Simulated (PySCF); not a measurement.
NICS in isomers of C8H11N.

Probes without a nucleus sit at each ring's centroid and 1 Å off its mean plane on both sides; NICS is minus the shielding there, NICSzz its component along the normal. Level: GIAO PBE0/pcSseg-1 (PySCF, non-relativistic, gas phase) on the GFN2-xTB geometries, one conformer each. Atom numbers follow the mapped SMILES.

Task: Order these rings by mean NICS(1)zz, lowest (most negative) first (ppm).
A. ring C3–C4–C5–C6–C7–C8 in `[CH3:1][CH2:2][c:3]1[cH:4][cH:5][cH:6][cH:7][c:8]1[NH2:9]`
B. ring C4–C5–C6–N7–C8–C9 in `[CH3:1][CH2:2][CH2:3][c:4]1[cH:5][cH:6][n:7][cH:8][cH:9]1`
C. ring C2–C3–C4–C9 in `[CH3:1][CH:2]1[CH2:3][C:4](=[CH:5][CH2:6][C:7]#[N:8])[CH2:9]1`
D. ring C4–C5–C6–C7–C8–C9 in `[CH3:1][N:2]([CH3:3])[c:4]1[cH:5][cH:6][cH:7][cH:8][cH:9]1`

Result: B (-28.2), D (-26.5), A (-25.3), C (2.9).

```tsv
SMILES	ring	NICS(0)	NICS(1)	NICS(1)zz	HOMA	rms pucker (Å)	ring atoms with four or more neighbours
CCCc1ccncc1	6-membered ring with N; formal bonds all aromatic	-7.6	-11.3	-28.2	0.99	0.00	0
CN(C)c1ccccc1	6-membered carbocycle; formal bonds all aromatic	-8.7	-10.8	-26.5	0.98	0.00	0
CCc1ccccc1N	6-membered carbocycle; formal bonds all aromatic	-8.6	-10.5	-25.3	0.98	0.00	0
CC1CC(=CCC#N)C1	4-membered carbocycle; formal bonds all single	2.8	-0.6	2.9	–	0.01	3
```

NICS(0) gives another order. The isotropic NICS(1) gives the same order. HOMA uses Krygowski's 1993 parameters; it is left out where a ring has a four-coordinate atom, a triple bond, no multiple bond or a kind of bond without parameters. NICS(1) and NICS(1)zz are means over the two faces.

Timing: 4 timed runs behind this (PBE0/pcSseg-1 NMR shielding; inputs of 20 atoms) took 34 to 62 s of wall time each, on one thread of Arm Neoverse N1 (where recorded). Some hosts were shared with other jobs.
